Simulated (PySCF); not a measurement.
Gas-phase reaction: 4 O + C4H10 (isobutane) ⇌ CH3COOH + 2 CH2OH

Computed with PySCF and rigid-rotor harmonic-oscillator thermochemistry at 1 bar. 'Table' is the NASA 1993 thermochemical table (part measured, part estimated). † marks an energy on the PBE0/def2-TZVP geometry and frequencies. MP2 freezes the core. Open shells (unrestricted): O (multiplicity 3), CH2OH (multiplicity 2); the rest are closed-shell singlets. Spin-orbit splitting is ignored; it lowers the true energy and changes the entropy of O. For this reaction the table lies outside the span of B3LYP, M06-2X, MP2, r2SCAN, ωB97M-V, ωB97X-V in their largest bases here; which side is off was not settled. MP2 isn't extrapolated to the basis-set limit. The table's entry may be an old estimate for CH2OH (not checked at source).

MP2/def2-SVP† gives ΔH°(298 K) = -1257.5 kJ.

What does ωB97M-V/def2-TZVP† give, and where does the table lie?

ωB97M-V/def2-TZVP†: -1326.7 kJ. Table: -1311.8 kJ.
